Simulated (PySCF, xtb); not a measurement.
Parents of the type formyl-X, proton added and the species left after one step. All species are isolated molecules in the gas phase. One relaxed conformer stands for each flexible species; it need not be the lowest. The site is fixed along the series; a substituent can offer a better one. Strings in code marks are SMILES.

Quantity: proton affinity at 298 K, in kcal/mol. Enthalpy corrections at 298 K come from GFN2-xTB frequencies (xtb).

Level 1: TPSSh-D3(BJ)/def2-TZVP (PySCF)
Level 2: B3LYP/3-21G // TPSSh-D3(BJ)/def2-TZVP (PySCF)
Level 3: PBE/6-31G* // TPSSh-D3(BJ)/def2-TZVP (PySCF)
Level 4: HF/STO-3G // TPSSh-D3(BJ)/def2-TZVP (PySCF)

```
species                                                                     level 1  level 2  level 3  level 4
--------------------------------------------------------------------------  -------  -------  -------  -------
X = borono, proton added: `[H]/[O+]=C\B(O)O`                                  178.4    174.3    176.2    224.2
X = H, proton added: `C=[OH+]`                                                173.4    171.6        …    214.6
X = methoxy, proton added: `[H]/[O+]=C\OC` (C–O–C–O torsion 0°)               187.2    185.5        …        …
X = dimethylamino, proton added: `[O+](/[H])=C\N(C)C` (C–N–C–O torsion 0°)    214.2    215.2        …        …
X = methyl, proton added: `[H]/[O+]=C\C`                                      188.9    187.2    186.8    229.6
```

Some entries are withheld; supply them.


- X = H, proton added: `C=[OH+]`, level 3: 170.1
- X = methoxy, proton added: `[H]/[O+]=C\OC` (C–O–C–O torsion 0°), level 3: 184.6
- X = methoxy, proton added: `[H]/[O+]=C\OC` (C–O–C–O torsion 0°), level 4: 234.6
- X = dimethylamino, proton added: `[O+](/[H])=C\N(C)C` (C–N–C–O torsion 0°), level 3: 211.0
- X = dimethylamino, proton added: `[O+](/[H])=C\N(C)C` (C–N–C–O torsion 0°), level 4: 268.6
